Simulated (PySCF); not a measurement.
Species: C₃H₄N (doublet state).
Atom-mapped SMILES: `[CH2:1][CH2:2][C:3]#[N:4]` (hydrogens: H5, H6 on C1; H7, H8 on C2)

Cartesian coordinates in Å at the GFN2-xTB level; atoms count from 1:
```
atom  x, y, z in Å
C1    -1.0039    0.4504    0.0779
C2     0.0477   -0.5160   -0.2995
C3     1.2986   -0.0018    0.2300
N4     2.2490    0.4536    0.6734
H5    -1.1603    1.3303   -0.5150
H6    -1.4494    0.4038    1.0524
H7    -0.1239   -1.5026    0.1414
H8     0.1511   -0.6082   -1.3851
```

The hyperfine couplings belong to this conformer and change with its torsions.

The calculation used UKS B3LYP, pcH-1 on C H N, non-relativistic, mean-field spin-orbit, GIAO (PySCF). One conformer (not necessarily the lowest) at the GFN2-xTB geometry, without solvent, vibrations or thermal averaging. A GFN2-xTB geometry isn't a minimum of the functional, and hyperfine couplings can be far from their values at a DFT geometry. Stability of the SCF solution: not tested.

(1) Break the g tensor into its mass correction, gauge correction and orbital-Zeeman/spin–orbit terms.

(2) What are the electron Larmor frequencies g μB B/h along the three axes at 350 mT?

(3) At 94.392 GHz, how far is the centre of the isotropic spectrum from where a free electron (g = 2.002319) resonates?

(4) In a frozen sample, at which fields do the three g values resonate at 9.5, 34, 94 and 263 GHz (hyperfine left aside), and which band first spreads them over more than twice a line width of 1.0 mT?

Results:

(1) 
```
                    Δg (ppm)     1     2     3
relativistic mass correction  -147  -147  -147
            gauge correction     7    37    24
   orbital Zeeman/spin–orbit   -80   534   766
                       total  -220   424   643
```

So g = 2.00210, 2.00274, 2.00296 and g_iso = 2.00260; the tensor is rhombic: the two nearest values differ by 25 % of g3 − g1. Axes: g2 points within 8° of the C1–C2 bond.

(2) 9.8077, 9.8108, 9.8119 GHz for g1, g2 and g3, a range of 4.2 MHz.

(3) B = hν/(g μB) with μB/h = 13.99624 MHz/mT gives 3368.14 mT for the free electron and 3367.67 mT at g_iso, 0.48 mT lower.

(4) 
```json
{"band": "X", "GHz": "9.5", "B(g3) mT": "338.87", "B(g2) mT": "338.91", "B(g1) mT": "339.02", "spread mT": "0.15"}
{"band": "Q", "GHz": "34.0", "B(g3) mT": "1212.81", "B(g2) mT": "1212.95", "B(g1) mT": "1213.34", "spread mT": "0.52"}
{"band": "W", "GHz": "94.0", "B(g3) mT": "3353.08", "B(g2) mT": "3353.44", "B(g1) mT": "3354.52", "spread mT": "1.45"}
{"band": "J", "GHz": "263.0", "B(g3) mT": "9381.48", "B(g2) mT": "9382.51", "B(g1) mT": "9385.52", "spread mT": "4.04"}
```

The spread grows in proportion to the frequency. J band is the first where it exceeds 2.0 mT.

The largest Mulliken spin populations are on C1 (+1.08) and C2 (-0.07). C1 is the only atom above +0.15. The positive populations add up to 1.16 and the negative ones to -0.16, together 2S = 1. The angles at C1 add up to 358.4°, so it is nearly planar; its axial dipolar tensor and the negative couplings of its protons fit spin in a p orbital normal to that plane.

The HOMO–LUMO gaps are 7.32 eV among the α and 6.73 eV among the β orbitals.

The PySCF run behind this (8 atoms in its input) took 7.9 s on one thread of Arm Neoverse V2, with a peak memory of 0.48 GiB. The host was shared, so the time is rough.
